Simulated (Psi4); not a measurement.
# C2H2N2S (SMILES c1nncs1): BHLYP/def2-SVP

What is the energy change on altering one bond length of C2H2N2S at BHLYP/def2-SVP? 

Program for the calculation: Psi4 1.11.

1 further run of the same task is left out (set aside as unsound or not needed).

### Step 1. The system as given

The species is C2H2N2S (7 atoms), meant as a singlet with charge 0. As SMILES, `c1nncs1`. The shape is that of a PBE0-D4/def2-TZVP optimisation.

Bond lengths: C1–N2 1.295 Å, N2–N3 1.351 Å, N3–C4 1.295 Å, C1–S5 1.712 Å, C4–S5 1.712 Å, C1–H6 1.081 Å, C4–H7 1.081 Å. Angles: C1–N2–N3 112.6°, N2–C1–S5 114.2°, N2–N3–C4 112.6°, N3–C4–S5 114.2°, C1–S5–C4 86.4°, N2–C1–H6 123.1°, S5–C1–H6 122.6°, N3–C4–H7 123.1°, S5–C4–H7 122.6°.

### Step 2. Energy and gradient at BHLYP/def2-SVP

Contents of c2h2n2s.json:

```json
{
 "schema_name": "qcschema_input",
 "schema_version": 1,
 "molecule": {
  "schema_name": "qcschema_molecule",
  "schema_version": 2,
  "symbols": ["C", "N", "N", "C", "S", "H", "H"],
  "geometry": [-0.83501328, 1.29829854, 1.60226099, -2.36879059, -0.22311996, 0.45306184, -1.20449253, -1.61571584, -1.34346299, 1.18523623, -1.11803756, -1.51501233, 2.22192108, 1.14335989, 0.55370865, -1.4248724, 2.56056, 3.09571154, 2.4259926, -2.04534507, -2.84626769],
  "molecular_charge": 0,
  "molecular_multiplicity": 1,
  "fix_symmetry": "c1"
 },
 "driver": "gradient",
 "model": {
  "method": "bhhlyp",
  "basis": "def2-SVP"
 },
 "keywords": {
  "puream": true,
  "e_convergence": 1e-09,
  "d_convergence": 1e-08,
  "scf_type": "pk",
  "dft_radial_points": 99,
  "dft_spherical_points": 590,
  "scf_properties": ["WIBERG_LOWDIN_INDICES", "MULLIKEN_CHARGES", "DIPOLE"]
 }
}
```

The run is started by

```
$ psi4 --qcschema c2h2n2s.json -n 1 --memory 2200MB
```

stdout:

```text
[...]
  Running in c1 symmetry.
[...]
  Nuclear repulsion =  208.478373714105828
[...]
  Multiplicity = 1
[...]
  Nalpha       = 22
  Nbeta        = 22
[...]
    Number of basis functions: 84
[...]
   @RKS iter   1:  -584.53331177345910    4.58466e-02   5.90740e-03 ADIIS/DIIS
[...]
   @RKS iter  12:  -584.67814137033963   -1.25056e-12   7.46115e-09 DIIS
[...]
    Orbital Energies [Eh]
    ---------------------
    Doubly Occupied:
       1A    -90.088909     2A    -14.845469     3A    -14.845280
       4A    -10.673273     5A    -10.673227     6A     -8.396743
       7A     -6.258262     8A     -6.255703     9A     -6.253484
      10A     -1.176713    11A     -0.944202    12A     -0.937119
      13A     -0.722609    14A     -0.684487    15A     -0.607090
      16A     -0.521495    17A     -0.507344    18A     -0.503494
      19A     -0.384306    20A     -0.360637    21A     -0.346110
      22A     -0.337128
[...]
  @RKS Final Energy:  -584.67814137033963
   => Energetics <=
    Nuclear Repulsion Energy =            208.4783737141058282
    One-Electron Energy =               -1214.7853023545271753
    Two-Electron Energy =                 447.9512769493228461
    DFT Exchange-Correlation Energy =     -26.3224896792410803
    Empirical Dispersion Energy =           0.0000000000000000
    VV10 Nonlocal Energy =                  0.0000000000000000
    Total Energy =                       -584.6781413703396311
[...]
 Multipole Moments:
 ------------------------------------------------------------------------------------
     Multipole            Electronic (a.u.)      Nuclear  (a.u.)        Total (a.u.)
 ------------------------------------------------------------------------------------
 L = 1.  Multiply by 2.5417464519 to convert [e a0] to [Debye]
 Dipole X            :          0.9646970            0.2273919            1.1920888
 Dipole Y            :          0.4964057            0.1170480            0.6134537
 Dipole Z            :          0.2404156            0.0566405            0.2970562
 Magnitude           :                                                    1.3731874
[...]
  Mulliken Charges: (a.u.)
   Center  Symbol    Alpha    Beta     Spin     Total
       1     C     2.99307  2.99307  0.00000  0.01386
       2     N     3.56226  3.56226  0.00000 -0.12452
       3     N     3.56226  3.56226  0.00000 -0.12453
       4     C     2.99307  2.99307  0.00000  0.01386
       5     S     7.96644  7.96644  0.00000  0.06711
       6     H     0.46144  0.46144  0.00000  0.07711
       7     H     0.46144  0.46144  0.00000  0.07711
   Total alpha = 22.00000, Total beta = 22.00000, Total charge =  0.00000
  Wiberg Bond Indices using Orthogonal Lowdin Orbitals:
[...]
  -Total Gradient:
     Atom            X                  Y                   Z
    ------   -----------------  -----------------  -----------------
       1        0.010074019197     0.007006947563     0.004413630629
       2       -0.009271586155    -0.004147288457    -0.001655695290
       3       -0.008548305852    -0.005025835856    -0.002779672161
       4        0.012209881846     0.004467151581     0.001130782617
       5       -0.004471129156    -0.002305614388    -0.001111903658
       6        0.000728280774    -0.000860998325    -0.001112947112
       7       -0.000717917448     0.000867304164     0.001116616139
[...]
```

The result, in JSON:

```text
{
 "driver": "gradient",
 "model": {
  "method": "bhhlyp",
  "basis": "def2-SVP"
 },
 "success": true,
 "return_result": [0.010074019196893422, 0.007006947563050203, 0.0044136306291414976, -0.00927158615460158, -0.004147288457270255, -0.0016556952899344996, -0.008548305851544313, -0.0050258358556656, -0.0027796721610397757, 0.012209881846084195, 0.004467151580689534, 0.0011307826170503833, -0.004471129156333631, -0.0023056143883950775, -0.0011119036581390199, 0.0007282807744506403, -0.0008609983253774628, -0.0011129471117040934, -0.0007179174481287409, 0.0008673041638044415, 0.0011166161394330354],
 "properties": {
  "calcinfo_nbasis": 84,
  "calcinfo_nmo": 84,
  "calcinfo_nalpha": 22,
  "calcinfo_nbeta": 22,
  "calcinfo_natom": 7,
  "nuclear_repulsion_energy": 208.47837371410583,
  "return_energy": -584.6781413703396,
  "return_gradient": [0.010074019196893422, 0.007006947563050203, 0.0044136306291414976, -0.00927158615460158, -0.004147288457270255, -0.0016556952899344996, -0.008548305851544313, -0.0050258358556656, -0.0027796721610397757, 0.012209881846084195, 0.004467151580689534, 0.0011307826170503833, -0.004471129156333631, -0.0023056143883950775, -0.0011119036581390199, 0.0007282807744506403, -0.0008609983253774628, -0.0011129471117040934, -0.0007179174481287409, 0.0008673041638044415, 0.0011166161394330354],
  "scf_one_electron_energy": -1214.7853023545272,
  "scf_two_electron_energy": 447.95127694932285,
  "scf_xc_energy": -26.32248967924108,
  "scf_dipole_moment": [1.1920888310772604, 0.6134537317900668, 0.29705618530150857],
  "scf_total_energy": -584.6781413703396,
  "scf_total_gradient": [0.010074019196893422, 0.007006947563050203, 0.0044136306291414976, -0.00927158615460158, -0.004147288457270255, -0.0016556952899344996, -0.008548305851544313, -0.0050258358556656, -0.0027796721610397757, 0.012209881846084195, 0.004467151580689534, 0.0011307826170503833, -0.004471129156333631, -0.0023056143883950775, -0.0011119036581390199, 0.0007282807744506403, -0.0008609983253774628, -0.0011129471117040934, -0.0007179174481287409, 0.0008673041638044415, 0.0011166161394330354],
  "scf_iterations": 12
 }
}
```

Wall time 14 s (1 thread of Intel Xeon 6975P-C (Granite Rapids), shared host); peak memory 1.1 GiB.

### Step 3. The distorted shape: the energy at BHLYP/def2-SVP

Contents of job.in:

```
memory 2.2 GB

molecule m {
  0 1
  C     -0.638865     0.834259     1.059243
  N     -1.450505     0.029159     0.451113
  N     -0.834385    -0.707771    -0.499567
  C      0.430205    -0.444411    -0.590347
  S      0.978795     0.752269     0.504373
  H     -0.951005     1.502219     1.849543
  H      1.283780    -1.082350    -1.506180
  units angstrom
  symmetry c1
}

set {
  basis def2-SVP
  reference rks
  puream true
  e_convergence 1e-09
  d_convergence 1e-08
  scf_type pk
  dft_radial_points 99
  dft_spherical_points 590
}

e_tot, wfn = energy("bhhlyp", return_wfn=True)
oeprop(wfn, "QUADRUPOLE", "WIBERG_LOWDIN_INDICES", "MULLIKEN_CHARGES")
```

The run is started by

```
$ psi4 -i job.in -o job.out -n 1
```

job.out:

```text
[...]
  Running in c1 symmetry.
[...]
  Nuclear repulsion =  207.061460813490470
[...]
  Multiplicity = 1
[...]
  Nalpha       = 22
  Nbeta        = 22
[...]
    Number of basis functions: 84
[...]
   @RKS iter   1:  -584.48290483312201   -2.02367e-02   6.06576e-03 DIIS/ADIIS
[...]
   @RKS iter  14:  -584.63607729971341   -1.13687e-12   3.90312e-09 DIIS
[...]
    Orbital Energies [Eh]
    ---------------------
    Doubly Occupied:
       1A    -90.091048     2A    -14.847325     3A    -14.846345
       4A    -10.694736     5A    -10.673939     6A     -8.398632
       7A     -6.260185     8A     -6.257608     9A     -6.255288
      10A     -1.178043    11A     -0.942559    12A     -0.936228
      13A     -0.715899    14A     -0.670053    15A     -0.585576
      16A     -0.522333    17A     -0.505038    18A     -0.472441
      19A     -0.382022    20A     -0.361415    21A     -0.346332
      22A     -0.337615
[...]
  @RKS Final Energy:  -584.63607729971341
   => Energetics <=
    Nuclear Repulsion Energy =            207.0614608134904699
    One-Electron Energy =               -1211.9863842276254218
    Two-Electron Energy =                 446.5626156232254402
    DFT Exchange-Correlation Energy =     -26.2737695088040049
    Empirical Dispersion Energy =           0.0000000000000000
    VV10 Nonlocal Energy =                  0.0000000000000000
    Total Energy =                       -584.6360772997134063
[...]
 Multipole Moments:
 ------------------------------------------------------------------------------------
     Multipole            Electronic (a.u.)      Nuclear  (a.u.)        Total (a.u.)
 ------------------------------------------------------------------------------------
 L = 1.  Multiply by 2.5417464519 to convert [e a0] to [Debye]
 Dipole X            :          0.7878869            0.4076924            1.1955793
 Dipole Y            :          0.6295236           -0.0177040            0.6118196
 Dipole Z            :          0.4311449           -0.1368104            0.2943345
 Magnitude           :                                                    1.3749058
 L = 2.  Multiply by 1.3450342976 to convert [e a0^2] to [Debye ang]
 Quadrupole XX       :       -175.4489895          146.4387260          -29.0102634
 Quadrupole XY       :        -34.0955197           31.2171862           -2.8783335
[...]
  Mulliken Charges: (a.u.)
   Center  Symbol    Alpha    Beta     Spin     Total
       1     C     2.99471  2.99471  0.00000  0.01057
       2     N     3.56135  3.56135  0.00000 -0.12269
       3     N     3.56147  3.56147  0.00000 -0.12294
       4     C     3.03816  3.03816  0.00000 -0.07632
       5     S     7.96080  7.96080  0.00000  0.07840
       6     H     0.46089  0.46089  0.00000  0.07822
       7     H     0.42262  0.42262  0.00000  0.15476
   Total alpha = 22.00000, Total beta = 22.00000, Total charge = -0.00000
  Wiberg Bond Indices using Orthogonal Lowdin Orbitals:
[...]
```

It took 11 s on 1 thread of Intel Xeon 6975P-C (Granite Rapids), shared host; peak memory 1.1 GiB.

### Step 4. Summary of results

At BHLYP/def2-SVP:

| quantity | value |
| --- | --- |
| first shape: total energy | -584.67814 Eh |
| first shape: dipole moment | 3.49 D |
| first shape: HOMO energy | -9.17 eV |
| first shape: LUMO energy | -0.04 eV |
| first shape: HOMO–LUMO gap | 9.14 eV |
| first shape: largest force on an atom | 0.671 eV/Å |
| distorted shape: total energy | -584.63608 Eh |
| distorted shape: dipole moment | 3.49 D |
| distorted shape: HOMO energy | -9.19 eV |
| distorted shape: LUMO energy | -0.01 eV |
| distorted shape: HOMO–LUMO gap | 9.17 eV |
| energy change with the C4–H7 bond stretched from 1.081 to 1.405 Å | 1.145 eV |

With the C4–H7 bond stretched from 1.081 to 1.405 Å the energy rises by 1.14 eV (110 kJ/mol). The first shape isn't relaxed at this level, so the change isn't measured from a minimum. The largest force (first shape) is 0.67 eV/Å: the shape isn't a stationary point for this species at this level.
